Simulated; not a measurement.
**Al₂CdS₄ (I-4, No. 82)**

Method: rVV10 (plane waves, PAW).

Settings: plane-wave cutoff 520 eV, 10×10×10 k mesh, Fermi–Dirac smearing 0.01 eV, scalar-relativistic PAW data made under PBE.

Cell: relaxed at this level.

```yaml
volume_per_atom: 22.93 Å³/atom
bulk modulus B0: 42.8 GPa
band_gap: 2.61 eV
smallest_direct_gap_on_the_k_points_sampled: 2.69 eV
equilibrium_lattice_constant_a: 5.600 Å
lattice_parameter_c: 10.236 Å
pressure derivative B′ of the bulk modulus: 4.1
```

Note: the bulk modulus comes from volumes at which shape and atoms were relaxed.

Spin–orbit coupling is not included.

The computed numbers hold no vibrational or temperature effects.

Cost on a shared machine: about 40 core-minutes (a rough figure).
